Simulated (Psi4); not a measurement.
# CH2N2 (cyanamide): TDHF/def2-SVP (save jk yes, sweep point 6)

We compute the vertical excitations of CH2N2 (cyanamide). 

The results are computed with Psi4 1.11.

2 further runs of the same task are left out: 2 set aside as unsound or not needed.

### 1 Starting point

CH2N2 has 5 atoms, charge 0, and is taken as a singlet. SMILES: `N#CN`. Geometry: relaxed at PBE0-D4/def2-TZVP.

Bond lengths: N1–C2 1.154 Å, C2–N3 1.335 Å, N3–H4 1.009 Å, N3–H5 1.009 Å. Angles: N1–C2–N3 177.4°, C2–N3–H4 115.2°, C2–N3–H5 115.2°, H4–N3–H5 113.6°.

### 2 The vertical excitations at TDHF/def2-SVP (save jk yes, sweep point 6)

Input file job.in:

```
memory 1600 MB

molecule m {
  0 1
  N      0.84623826    -2.40093484     2.54264540
  C      0.40957924    -0.98980075     0.93796556
  N     -0.01504222     0.59307165    -0.98014425
  H     -1.70075351     0.38760173    -1.84558212
  H      0.45999713     2.41006221    -0.65492238
  units bohr
  symmetry c1
}

set globals {
  basis    def2-SVP
  puream   true
  scf_type pk
  save_jk  true
}

from psi4.driver.procrouting.response.scf_response import tdscf_excitations
e_tot, wfn = energy('hf', return_wfn=True)
states = tdscf_excitations(wfn, states=12, tda=False)
print_variables()
```

Launch:

```console
$ psi4 -n 1 job.in job.out
```

job.out:

```text
[...]
  Running in c1 symmetry.
[...]
  Nuclear repulsion =   59.596520266627017
[...]
  Multiplicity = 1
[...]
  Nalpha       = 11
  Nbeta        = 11
[...]
    Number of basis functions: 52
[...]
   @RHF iter   1:  -147.68022960295519   -6.89570e-01   8.95476e-03 DIIS/ADIIS
[...]
   @RHF iter  10:  -147.79770884861199   -2.25725e-08   2.12079e-07 DIIS
[...]
    Orbital Energies [Eh]
    ---------------------
    Doubly Occupied:
       1A    -15.629042     2A    -15.560403     3A    -11.308039
       4A     -1.269409     5A     -1.178277     6A     -0.795909
       7A     -0.745058     8A     -0.576693     9A     -0.548795
      10A     -0.465253    11A     -0.413866
[...]
  @RHF Final Energy:  -147.79770884861199
   => Energetics <=
    Nuclear Repulsion Energy =             59.5965202666270173
    One-Electron Energy =                -317.8069678074091939
    Two-Electron Energy =                 110.4127386921701941
    Total Energy =                       -147.7977088486119897
[...]
 Multipole Moments:
 ------------------------------------------------------------------------------------
     Multipole            Electronic (a.u.)      Nuclear  (a.u.)        Total (a.u.)
 ------------------------------------------------------------------------------------
 L = 1.  Multiply by 2.5417464519 to convert [e a0] to [Debye]
 Dipole X            :          0.2975572           -0.9770188           -0.6794616
 Dipole Y            :         -0.8443310            2.1997462            1.3554152
 Dipole Z            :          0.8941780           -1.9634884           -1.0693104
 Magnitude           :                                                    1.8553283
[...]
**********                               WARNING                                **********
**********       The names of excited state variables changed between 1.5       **********
[...]
**********                               WARNING                                **********
**********  Length-gauge rotatory strengths are **NOT** gauge-origin invariant  **********
[...]
                                    Excitation Energy         Total Energy        Oscillator Strength             Rotatory Strength
[...]
Excited State    1 (1 A):   0.24152 au   188.66 nm f = 0.0003
[...]
Excited State    9 (1 A):   0.43711 au   104.24 nm f = 0.0688
[...]
Excited State   10 (1 A):   0.46430 au   98.13 nm f = 0.8075
[...]
Excited State   11 (1 A):   0.47733 au   95.45 nm f = 0.0008
[...]
Excited State   12 (1 A):   0.48564 au   93.82 nm f = 0.0402
[...]
**********                               WARNING                                **********
**********       The names of excited state variables changed between 1.5       **********
[...]
```

Wall time 7.5 s (1 thread of Intel Xeon at 2.70GHz, shared host); peak memory 0.22 GiB.

The roots found:

| excited state | energy (eV) | strength | label |
| --- | --- | --- | --- |
| 1 | 6.572 | 0.0003 | A 1 |
| 2 | 8.049 | 0.0001 | A 1 |
| 3 | 8.435 | 0.0018 | A 1 |
| 4 | 8.727 | 0.0014 | A 1 |
| 5 | 10.270 | 0.0177 | A 1 |
| 6 | 10.385 | 0.0032 | A 1 |
| 7 | 10.574 | 0.0371 | A 1 |
| 8 | 11.407 | 0.1275 | A 1 |
| 9 | 11.894 | 0.0688 | A 1 |
| 10 | 12.634 | 0.8075 | A 1 |
| 11 | 12.989 | 0.0008 | A 1 |
| 12 | 13.215 | 0.0402 | A 1 |

### 3 What came out

Level: TDHF/def2-SVP (save jk yes, sweep point 6).

| quantity | value |
| --- | --- |
| ground-state or mean-field energy | -147.79771 Eh |
| dipole moment (Hartree–Fock density) | 4.72 D |
| HOMO energy (Hartree–Fock orbitals) | -11.26 eV |
| LUMO energy (Hartree–Fock orbitals) | 3.87 eV |
| HOMO–LUMO gap (Hartree–Fock orbitals) | 15.13 eV |
| lowest excitation energy | 6.57 eV |

What this shows: The brightest of the 12 transitions from the ground state lies at 12.63 eV (98 nm, f = 0.808); the lowest, at 6.57 eV, has f = 0.000. The basis has no diffuse functions, so Rydberg states are missing or pushed up, and the true lowest state may lie lower.
